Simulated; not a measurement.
**How the cohesive energy of rock-salt HfN moves with the method**

No measured value is used here.

| level (code) | value (eV/atom) | cell (Å³/atom) |
|---|---|---|
| LDA | 8.79 | 11.15 |
| PBE | 7.50 | 11.76 |
| PBE-D4 | 7.78 | 11.55 |
| PBEsol-D3(BJ) | 8.52 | 11.18 |
| rVV10 | 7.65 | 11.99 |
| r²SCAN-D4 | 7.56 | 11.51 |
| r²SCAN+rVV10 | 7.71 | 11.50 |
| B3LYP (VWN-RPA form) | 6.74 | 11.87 |
| r²SCAN0 | 7.12 | 11.49 |
| r²SCANh | 7.31 | 11.54 |
| Hartree–Fock | 4.20 | 12.01 |

Free atoms are spin-polarised, in the lowest state found; at levels without +SOC their spin–orbit coupling is left out.  Density-functional levels without +SOC have no spin–orbit coupling, which shifts binding energies of heavy elements. B3LYP (VWN-RPA form), r²SCAN0, r²SCANh, Hartree–Fock: the free atom's electronic state is in doubt. Each level is taken at its own relaxed cell. Cutoffs and k meshes differ between the levels. The program's density-functional and Hartree–Fock values are scalar-relativistic unless marked +SOC, with PAW data made under PBE.

The program is a quantum-chemistry and plane-wave code.
